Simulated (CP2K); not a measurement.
# PH2 (SMILES [PH2]), step by step, part 2 of 2

CP2K 2026.2. Earlier steps stand in the parts before.

## 4. The singlet cation: energy and gradient at CAM-B3LYP/TZVP-MOLOPT-PBE0-GTH (core potential, admm exchange PBEX, admm type ADMM2, eps schwarz 1e-09) (run 4)

File molecule.xyz:

```xyz
3

P      0.514470    -0.302750     0.252680
H      0.111510     1.027360     0.172420
H     -0.625980    -0.724620    -0.425100
```

File molecule.inp:

```
&GLOBAL
 PROJECT_NAME molecule
 RUN_TYPE ENERGY_FORCE
 PRINT_LEVEL MEDIUM
&END GLOBAL

&FORCE_EVAL
 METHOD QUICKSTEP
 &DFT
  BASIS_SET_FILE_NAME BASIS_MOLOPT_UZH
  BASIS_SET_FILE_NAME BASIS_ADMM_UZH
  POTENTIAL_FILE_NAME POTENTIAL_UZH
  CHARGE 1
  MULTIPLICITY 1
  &QS
   METHOD GPW
   EPS_DEFAULT 1.0E-10
  &END QS
  &MGRID
   CUTOFF 400
   REL_CUTOFF 50
   NGRIDS 4
  &END MGRID
  &POISSON
   PERIODIC NONE
   POISSON_SOLVER MULTIPOLE
  &END POISSON
  &SCF
   SCF_GUESS ATOMIC
   EPS_SCF 1.0E-06
   MAX_SCF 50
   &OT ON
    MINIMIZER CG
    PRECONDITIONER FULL_ALL
   &END OT
   &OUTER_SCF
    EPS_SCF 1.0E-06
    MAX_SCF 8
   &END OUTER_SCF
  &END SCF
  &XC
   &XC_FUNCTIONAL
    &HYB_GGA_XC_CAM_B3LYP
    &END HYB_GGA_XC_CAM_B3LYP
   &END XC_FUNCTIONAL
   &HF
    FRACTION 1.0
    &SCREENING
     EPS_SCHWARZ 1.0E-09
     SCREEN_ON_INITIAL_P F
    &END SCREENING
    &INTERACTION_POTENTIAL
     POTENTIAL_TYPE MIX_CL
     SCALE_COULOMB 0.19
     SCALE_LONGRANGE 0.46
     OMEGA 0.33
    &END INTERACTION_POTENTIAL
    &MEMORY
     MAX_MEMORY 1750
    &END MEMORY
   &END HF
  &END XC
  &AUXILIARY_DENSITY_MATRIX_METHOD
   ADMM_TYPE ADMM2
   EXCH_CORRECTION_FUNC PBEX
  &END AUXILIARY_DENSITY_MATRIX_METHOD
  &PRINT
   &MOMENTS
    PERIODIC F
    REFERENCE COM
    MAX_MOMENT 1
   &END MOMENTS
   &MO_CUBES
    NLUMO 1
    NHOMO -1
    WRITE_CUBE F
   &END MO_CUBES
   &HIRSHFELD OFF
   &END HIRSHFELD
  &END PRINT
 &END DFT
 &SUBSYS
  &CELL
   ABC [angstrom] 8.1 8.8 7.7
   PERIODIC NONE
  &END CELL
  &TOPOLOGY
   COORD_FILE_NAME molecule.xyz
   COORD_FILE_FORMAT XYZ
   &CENTER_COORDINATES
   &END CENTER_COORDINATES
  &END TOPOLOGY
  &KIND P
   BASIS_SET ORB TZVP-MOLOPT-PBE0-GTH-q5
   BASIS_SET AUX_FIT admm-dzp-q5
   POTENTIAL GTH-PBE0-q5
  &END KIND
  &KIND H
   BASIS_SET ORB TZVP-MOLOPT-PBE0-GTH-q1
   BASIS_SET AUX_FIT admm-dzp-q1
   POTENTIAL GTH-PBE0-q1
  &END KIND
 &END SUBSYS
 &PRINT
  &FORCES ON
  &END FORCES
 &END PRINT
&END FORCE_EVAL
```

Launch:

```sh
$ OMP_NUM_THREADS=2 cp2k.psmp molecule.inp > molecule.out
```

The program printed, cut to the lines that bear on the results:

```text
CP2K| version string:                                       CP2K version 2026.2
[...]
 GLOBAL| Method name                                                        CP2K
[...]
 GLOBAL| Run type                                                   ENERGY_FORCE
[...]
 DFT| Spin restricted Kohn-Sham (RKS) calculation                            RKS
 DFT| Multiplicity                                                             1
[...]
 DFT| Charge                                                                   1
[...]
 FUNCTIONAL| HYB_GGA_XC_CAM_B3LYP:
[...]
 QS| Method:                                                                 GPW
[...]
 QS| Density cutoff [a.u.]:                                                200.0
[...]
 QS| Relative density cutoff [a.u.]:                                        25.0
[...]
                             - Atoms:                                          3
[...]
                             - Spherical basis functions:                     29
[...]
 Number of electrons:                                                          6
[...]
     1 OT CG       0.15E+00    1.3     0.17850267        -7.0433776067 -7.04E+00
[...]
    11 OT CG       0.21E+00    1.2     0.00000025        -7.3452629737 -9.35E-12
  *** SCF run converged in    11 steps ***
[...]
  Overlap energy of the core charge distribution:               0.00000003498130
  Self energy of the core charge distribution:                -19.94356736489884
  Core Hamiltonian energy:                                      4.30597048932814
  Hartree energy:                                              10.33375684497717
  Exchange-correlation energy:                                 -1.25563149210882
  Hartree-Fock Exchange energy:                                -0.78579148598927
  Total energy:                                                -7.34526297371032
[...]
 HOMO - LUMO gap [eV] :    7.030026
[...]
 ENERGY| Total FORCE_EVAL ( QS ) energy [hartree]             -7.345262973710506
 FORCES| Atomic forces [hartree/bohr]
 FORCES|   Atom     x               y               z               |f|
 FORCES|      1  7.69884719E-03 -4.56675201E-03  3.95497724E-03   9.78617990E-03
 FORCES|      2 -1.63338951E-03  7.82823541E-03 -8.47909308E-05   7.99727582E-03
 FORCES|      3 -6.08191821E-03 -3.23530450E-03 -3.87454419E-03   7.90373437E-03
 FORCES| Sum    -1.64605241E-05  2.61788968E-05 -4.35788858E-06
 FORCES| Total atomic force                                       3.12293881E-05
[...]
```

Run time: 25 s. Hardware: 2 threads of Arm Neoverse V1, shared host; peak memory 0.75 GiB.

Run 5 isn't shown in full; the table further down has it.

## 5. The singlet cation: energy and gradient at CAM-B3LYP/TZVP-MOLOPT-PBE0-GTH (core potential, admm exchange PBEX, admm type ADMM2, eps schwarz 1e-11) (run 6)

molecule.xyz is that of step 4.

File qs.inp:

```
&GLOBAL
    PROJECT_NAME qs
    RUN_TYPE ENERGY_FORCE
    PRINT_LEVEL MEDIUM
&END

&FORCE_EVAL
    METHOD Quickstep
    &DFT
        BASIS_SET_FILE_NAME BASIS_MOLOPT_UZH
        BASIS_SET_FILE_NAME BASIS_ADMM_UZH
        POTENTIAL_FILE_NAME POTENTIAL_UZH
        CHARGE 1
        &QS
            METHOD GPW
            EPS_DEFAULT 1.0E-10
        &END
        &MGRID
            CUTOFF 400
            REL_CUTOFF 50
            NGRIDS 4
        &END
        &POISSON
            PERIODIC NONE
            POISSON_SOLVER MULTIPOLE
        &END
        &SCF
            SCF_GUESS ATOMIC
            EPS_SCF 1.0E-06
            MAX_SCF 50
            &OT
                MINIMIZER CG
                PRECONDITIONER FULL_ALL
            &END
            &OUTER_SCF
                EPS_SCF 1.0E-06
                MAX_SCF 8
            &END
        &END
        &XC
            &XC_FUNCTIONAL
                &HYB_GGA_XC_CAM_B3LYP
                &END
            &END
            &HF
                FRACTION 1.0
                &SCREENING
                    EPS_SCHWARZ 1.0E-11
                &END
                &INTERACTION_POTENTIAL
                    POTENTIAL_TYPE MIX_CL
                    SCALE_COULOMB 0.19
                    SCALE_LONGRANGE 0.46
                    OMEGA 0.33
                &END
                &MEMORY
                    MAX_MEMORY 1750
                &END
            &END
        &END
        &AUXILIARY_DENSITY_MATRIX_METHOD
            ADMM_TYPE ADMM2
            EXCH_CORRECTION_FUNC PBEX
        &END
        &PRINT
            &MOMENTS
                PERIODIC F
                REFERENCE COM
                MAX_MOMENT 1
            &END
            &MO_CUBES
                NLUMO 1
                NHOMO -1
                WRITE_CUBE F
            &END
            &HIRSHFELD OFF
            &END
        &END
    &END
    &SUBSYS
        &CELL
            ABC 8.1 8.8 7.7
            PERIODIC NONE
        &END
        &TOPOLOGY
            COORD_FILE_NAME molecule.xyz
            COORD_FILE_FORMAT XYZ
            &CENTER_COORDINATES
            &END
        &END
        &KIND P
            BASIS_SET ORB TZVP-MOLOPT-PBE0-GTH-q5
            BASIS_SET AUX_FIT admm-dzp-q5
            POTENTIAL GTH-PBE0-q5
        &END
        &KIND H
            BASIS_SET ORB TZVP-MOLOPT-PBE0-GTH-q1
            BASIS_SET AUX_FIT admm-dzp-q1
            POTENTIAL GTH-PBE0-q1
        &END
    &END
    &PRINT
        &FORCES ON
        &END
    &END
&END
```

Launch:

```sh
$ OMP_NUM_THREADS=2 cp2k.psmp qs.inp > qs.out
```

The program printed, cut to the lines that bear on the results:

```text
CP2K| version string:                                       CP2K version 2026.2
[...]
 GLOBAL| Method name                                                        CP2K
[...]
 GLOBAL| Run type                                                   ENERGY_FORCE
[...]
 DFT| Spin restricted Kohn-Sham (RKS) calculation                            RKS
 DFT| Multiplicity                                                             1
[...]
 DFT| Charge                                                                   1
[...]
 FUNCTIONAL| HYB_GGA_XC_CAM_B3LYP:
[...]
 QS| Method:                                                                 GPW
[...]
 QS| Density cutoff [a.u.]:                                                200.0
[...]
 QS| Relative density cutoff [a.u.]:                                        25.0
[...]
                             - Atoms:                                          3
[...]
                             - Spherical basis functions:                     29
[...]
 Number of electrons:                                                          6
[...]
     1 OT CG       0.15E+00    1.5     0.17850267        -7.0433776067 -7.04E+00
[...]
    11 OT CG       0.20E+00    1.3     0.00000024        -7.3452629735 -9.21E-12
  *** SCF run converged in    11 steps ***
[...]
  Overlap energy of the core charge distribution:               0.00000003498130
  Self energy of the core charge distribution:                -19.94356736489884
  Core Hamiltonian energy:                                      4.30597049363747
  Hartree energy:                                              10.33375682870117
  Exchange-correlation energy:                                 -1.25563148400653
  Hartree-Fock Exchange energy:                                -0.78579148193329
  Total energy:                                                -7.34526297351872
[...]
 HOMO - LUMO gap [eV] :    7.030026
[...]
 ENERGY| Total FORCE_EVAL ( QS ) energy [hartree]             -7.345262973519331
 FORCES| Atomic forces [hartree/bohr]
 FORCES|   Atom     x               y               z               |f|
 FORCES|      1  7.69942065E-03 -4.56712871E-03  3.95528228E-03   9.78693011E-03
 FORCES|      2 -1.63419688E-03  7.82711780E-03 -8.53924109E-05   7.99635319E-03
 FORCES|      3 -6.08168428E-03 -3.23381017E-03 -3.87424776E-03   7.90279745E-03
 FORCES| Sum    -1.64605056E-05  2.61789214E-05 -4.35788612E-06
 FORCES| Total atomic force                                       3.12293986E-05
[...]
```

Wall time 24 s (2 threads of Arm Neoverse V1, shared host); peak memory 0.75 GiB.

## 6. The series

| run | level | eps schwarz | iteration cap | partner | energy (Eh) | HOMO energy (eV) | LUMO energy (eV) | largest force (eV/Å) | wall time |
| --- | --- | --- | --- | --- | --- | --- | --- | --- | --- |
| 1 | UCAM-B3LYP/TZVP-MOLOPT-PBE0-GTH (core potential, admm exchange PBEX, admm type ADMM2, eps schwarz 1e-07) | 1e-07 | 150 | base | -7.709559 | -8.39 | -1.84 | 0.492 | 38 s |
| 2 | CAM-B3LYP/TZVP-MOLOPT-PBE0-GTH (core potential, admm exchange PBEX, admm type ADMM2, eps schwarz 1e-07) | 1e-07 | 50 | cation | -7.345263 | -18.38 | -11.35 | 0.495 | 24 s |
| 3 | UCAM-B3LYP/TZVP-MOLOPT-PBE0-GTH (core potential, admm exchange PBEX, admm type ADMM2, eps schwarz 1e-09) | 1e-09 | 150 | base | -7.709559 | -8.39 | -1.84 | 0.504 | 39 s |
| 4 | CAM-B3LYP/TZVP-MOLOPT-PBE0-GTH (core potential, admm exchange PBEX, admm type ADMM2, eps schwarz 1e-09) | 1e-09 | 50 | cation | -7.345263 | -18.38 | -11.35 | 0.503 | 25 s |
| 5 | UCAM-B3LYP/TZVP-MOLOPT-PBE0-GTH (core potential, admm exchange PBEX, admm type ADMM2, eps schwarz 1e-11) | 1e-11 | 150 | base | -7.709559 | -8.39 | -1.84 | 0.504 | 40 s |
| 6 | CAM-B3LYP/TZVP-MOLOPT-PBE0-GTH (core potential, admm exchange PBEX, admm type ADMM2, eps schwarz 1e-11) | 1e-11 | 50 | cation | -7.345263 | -18.38 | -11.35 | 0.503 | 24 s |

## 7. Outcome

What follows sums up all 2 parts.

```
                                                                                                      quantity        value
                                                                           singlet cation, run 6: total energy  -7.34526 Eh
                                                                            singlet cation, run 6: HOMO energy    -18.38 eV
                                                                            singlet cation, run 6: LUMO energy    -11.35 eV
                                                                          singlet cation, run 6: HOMO–LUMO gap      7.03 eV
                                                               singlet cation, run 6: largest force on an atom   0.503 eV/Å
vertical ionisation energy (to the singlet cation), UCAM-B3LYP/TZVP-MOLOPT-PBE0-GTH (run 1, eps schwarz 1e-07)     9.913 eV
vertical ionisation energy (to the singlet cation), UCAM-B3LYP/TZVP-MOLOPT-PBE0-GTH (run 3, eps schwarz 1e-09)     9.913 eV
vertical ionisation energy (to the singlet cation), UCAM-B3LYP/TZVP-MOLOPT-PBE0-GTH (run 5, eps schwarz 1e-11)     9.913 eV
```

In words: At UCAM-B3LYP/TZVP-MOLOPT-PBE0-GTH: removing an electron at fixed nuclei costs 9.91 eV (956 kJ/mol). Only the singlet of the ionised species was computed; a triplet could lie lower. At UCAM-B3LYP/TZVP-MOLOPT-PBE0-GTH: the vertical ionisation energy comes to 9.91 eV (229 kcal/mol). All runs together took 3.2 min, the longest 40 s.
